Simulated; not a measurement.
# One shape, several levels: O2 (oxygen)

Wanted: a comparison of 5 runs (UHF/STO-3G, UBLYP/STO-3G, UCAM-B3LYP/STO-3G, UHSE06/STO-3G, UPBE/STO-3G) of O2 (oxygen). 

The calculation is run with an electronic-structure code.

39 further runs of the same task are left out: 15 that didn't finish, 24 set aside as unsound or not needed.

## Step 1: Starting point

O2 has 2 atoms, charge 0, and is taken as a triplet. SMILES: `O=O`. The O2–O1 distance was set to 2.420 Å, away from the relaxed value.

## Step 2: The energy at UHF/STO-3G (run 1)

input.yaml reads:

```yaml
crystal:
  periodic: [false, false, false]
  atoms:
    - {symbol: O, position_ang: [1.550820, -0.501730, 0.798765]}
    - {symbol: O, position_ang: [-0.516930, 0.167240, -0.266250]}
basis:
  gaussian: {orbitals: STO-3G}
magnetization: {spin_polarized: true, initial_magnetization: 2}
hamiltonian: {xc: hf}
accuracy: high
```

The run is started by

```
$ dft run input.yaml --threads 1 --pin off --max-ram 2610MiB --events-out events.jsonl --progress --plain --runs-dir runs
```

Log:

```text
Warning: RAYON_NUM_THREADS=1 ignored (pool sized by the plan → 1); use --threads N
Functional definition: HF
  name "HF"
  exchange = exact_x
  correlation = 0
143 factors; integrals over basis functions are off by at most 2.0e-8 eV
mean field evaluation 1: about -4001.5143 eV, gradient 1.1e0 eV
mean field evaluation 2: about -4001.5143 eV, gradient 1.1e0 eV
mean field evaluation 4: about -4001.5274 eV, gradient 5.1e-4 eV
mean field evaluation 8: about -4001.5274 eV, gradient 3.0e-6 eV
mean field evaluation 16: about -4002.7089 eV, gradient 7.4e0 eV
mean field evaluation 32: about -4015.3589 eV, gradient 1.2e-8 eV
mean field evaluation 64: about -4001.5278 eV, gradient 8.5e-5 eV
mean field evaluation 96: about -4015.3500 eV, gradient 9.7e-3 eV
mean field evaluation 128: about -4015.3019 eV, gradient 2.3e-1 eV
mean field evaluation 160: about -4015.3003 eV, gradient 2.9e-2 eV
mean field evaluation 192: about -4015.3570 eV, gradient 2.6e-4 eV
mean field -4015.35891600 eV, -147.5617184548 hartree, gradient 1.1e-8 eV, S^2 2.988272; 11 other end points of the search recorded, 0 dependent functions left out
reference -4015.35891600 eV, -147.5617184548 hartree; 9, 7 occupied and 1, 3 virtual orbitals, 143 factors
Total energy: -4015.35891600 eV, -147.5617184548 hartree
```

It took 0.25 s on 1 thread of Arm Neoverse V1, shared host.

## Step 3: A single-point energy at UBLYP/STO-3G (run 2)

run.yaml reads:

```yaml
crystal:
  periodic: [false, false, false]
  atoms:
    - {symbol: O, position_ang: [1.550820, -0.501730, 0.798765]}
    - {symbol: O, position_ang: [-0.516930, 0.167240, -0.266250]}
basis:
  gaussian:
    orbitals: STO-3G
magnetization:
  spin_polarized: true
  initial_magnetization: 2
hamiltonian:
  xc: {name: BLYP}
accuracy: high
```

The run is started by

```
$ dft run run.yaml --threads 1 --pin off --max-ram 2610MiB --events-out events.jsonl --progress --plain --runs-dir runs
```

Log (excerpt; [...] marks lines left out):

```text
Warning: RAYON_NUM_THREADS=1 ignored (pool sized by the plan → 1); use --threads N
Functional definition: BLYP
  name "BLYP"
[...]
143 factors; integrals over basis functions are off by at most 2.0e-8 eV
[...]
mean field -4027.38844819 eV, -148.0037956091 hartree, gradient 8.7e-9 eV, S^2 2.995734; 42 other end points of the search recorded, 0 dependent functions left out
reference -4027.38846882 eV, -148.0037963672 hartree; 9, 7 occupied and 1, 3 virtual orbitals, 143 factors
Total energy: -4027.38846882 eV, -148.0037963672 hartree
```

It took 15 s on 1 thread of Arm Neoverse V1, shared host; peak memory 0.089 GiB.

Runs 3 to 4 aren't shown in full; the table further down has their settings and results.

## Step 4: The energy at UPBE/STO-3G (run 5)

job.yaml reads:

```yaml
crystal:
  periodic: [false, false, false]
  atoms:
    - symbol: O
      position_ang: [1.550820, -0.501730, 0.798765]
    - symbol: O
      position_ang: [-0.516930, 0.167240, -0.266250]
basis:
  gaussian:
    orbitals: STO-3G
hamiltonian:
  xc: pbe
magnetization:
  spin_polarized: true
  initial_magnetization: 2
accuracy: high
```

The run is started by

```
$ dft run job.yaml --threads 1 --pin off --max-ram 2610MiB --events-out events.jsonl --progress --plain --runs-dir runs
```

Log (excerpt; [...] marks lines left out):

```text
Warning: RAYON_NUM_THREADS=1 ignored (pool sized by the plan → 1); use --threads N
Functional definition: PBE
  name "PBE"
[...]
143 factors; integrals over basis functions are off by at most 2.0e-8 eV
[...]
mean field -4024.17371237 eV, -147.8856562467 hartree, gradient 1.2e-8 eV, S^2 2.996128; 38 other end points of the search recorded, 0 dependent functions left out
reference -4024.17371307 eV, -147.8856562725 hartree; 9, 7 occupied and 1, 3 virtual orbitals, 143 factors
Total energy: -4024.17371307 eV, -147.8856562725 hartree
```

Run time: 14 s. Hardware: 1 thread of Arm Neoverse V1, shared host.

## Step 5: The series

```
run              level  energy (Eh)   ⟨S²⟩  wall time
  1         UHF/STO-3G  -147.561718  2.988     0.25 s
  2       UBLYP/STO-3G  -148.003796  2.996       15 s
  3  UCAM-B3LYP/STO-3G  -147.987723  2.950       13 s
  4      UHSE06/STO-3G  -147.917704  2.946       14 s
  5        UPBE/STO-3G  -147.885656  2.996       14 s
```

## Step 6: Summary of results

| quantity | value |
| --- | --- |
| run 5: total energy | -147.88566 Eh |
| run 5: ⟨S²⟩ | 2.996 |

In words: Totals of different functionals can't be ranked against each other. In runs 1, 2, 3, 4, 5 the basis is minimal, so the values are rough. Spin contamination of the reference: run 5 ⟨S²⟩ = 3.00, run 2 ⟨S²⟩ = 3.00, run 1 ⟨S²⟩ = 2.99, run 3 ⟨S²⟩ = 2.95, run 4 ⟨S²⟩ = 2.95. Where it is this large, the reference is a mixture of spin states, and values that rest on it are in doubt. All runs together took 56 s, the longest 15 s.
